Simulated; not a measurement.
Isolated molecules relaxed with PBE0-D4/def2-TZVP; ΔE leaves out vibrations. CCSD(T)/CBS is the MP2 limit (def2-TZVPP, def2-QZVPP) plus CCSD(T) − MP2 in def2-TZVPP, frozen cores. This one scheme is used for every species. Functionals use def2-TZVPP. Each species was taken in one conformer, which may not be the lowest.

Reaction (substitution at a C–O bond): `O=COC(F)Cl` + H–F → `FC(F)Cl` + `O=CO`

```
          level  ΔE (kJ/mol)
    LDA (SPW92)        -18.6
      r2SCAN-D4        -21.1
        PBE0-D4        -17.7
     r2SCAN0-D4        -18.6
       BHLYP-D4        -17.3
        r2SCAN0        -20.3
   MP2/def2-SVP        -19.9
CCSD/def2-TZVPP        -12.5
```

Task: What does CCSD(T)/CBS give? (Estimate.)

Result: the program gave: -7.3 kJ/mol. The listed levels differ from it by -11.3, -13.8, -10.4, -11.3, -10.0, -13.0, -12.6, -5.2 kJ/mol.

Largest T1 diagnostic among the species: 0.016.

From BLYP to BHLYP (50 % exact exchange), in def2-TZVPP and without D4, ΔE moves by +5.9 kJ/mol. In def2-TZVPP, CCSD(T) changes the Hartree–Fock value by +16.7 kJ/mol (the triples alone add +2.4 kJ/mol) and MP2 changes it by +20.8 kJ/mol. The D4 term adds +8.0 kJ/mol with B3LYP and +4.5 kJ/mol with PBE0; it sums over pairs of atoms, weighted by their polarisabilities, and B3LYP, whose exchange is more repulsive, gets the larger term.

CCSD(T)/CBS has its own doubt, a few kJ/mol and more with outer-core shells, so smaller differences from it don't rank the levels.

B3LYP here is the variant with VWN-RPA as its local correlation; programs differ in this.

Wall-clock times of runs on species here (2 to 8 atoms): CCSD(T)/def2-SVP single point (4 runs), 0.15 to 5.5 s each on 2 to 4 threads; r2SCAN-D4/def2-TZVPP single point (4 runs), 0.5 to 3.5 s each on 2 to 4 threads; PBE0-D4/def2-TZVP relaxation (4 runs), 0.76 to 73 s each on 2 to 4 threads; CCSD(T)/def2-QZVPP single point (2 runs), 0.75 s to 8 min each on 2 threads. They ran on AMD EPYC or Intel Xeon Platinum 8488C (where recorded). Some hosts were shared with other jobs. The program was a development build.
